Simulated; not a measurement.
Basis-set extrapolation for C₄H₆S (`C#CCCS`) (PBE0-D4/def2-TZVP geometry, frozen core, the Gaussian-basis code of the program). Multiplicity 1, RHF reference.

|  | def2-TZVPP | def2-QZVPP |
| --- | --- | --- |
| HF | -552.499119 | -552.517228 |
| MP2 correlation | -0.824838 | -0.881700 |
| CCSD(T) correlation | -0.909494 | not run |

Energies in hartree. Use E(X) = E(∞) + A·exp(−7.88·√X) for Hartree–Fock and E(X) = E(∞) + B·X^(−2.97) for correlation, with X = 3 and 4, and add CCSD(T) minus MP2 of the smaller set to the MP2 limit.

Task: What is the CCSD(T) energy at the basis-set limit?

Result: HF limit: -552.517228 + (-0.018109) × 0.13774 = -552.51972. MP2 limit: -0.881700 + (-0.056862) × 0.74074 = -0.92382. Higher-order term: -0.909494 − (-0.824838) = -0.08466. Total: -553.52820 hartree, 314.0 kJ/mol below CCSD(T)/def2-TZVPP.

Wall-clock times of runs on this molecule (11 atoms): PBE0-D4/def2-TZVPP single point, 2.5 s; PBE0-D4/def2-TZVP vibrational analysis, 2.4 min. They ran on 4 threads (processor not recorded). The program was a development build.
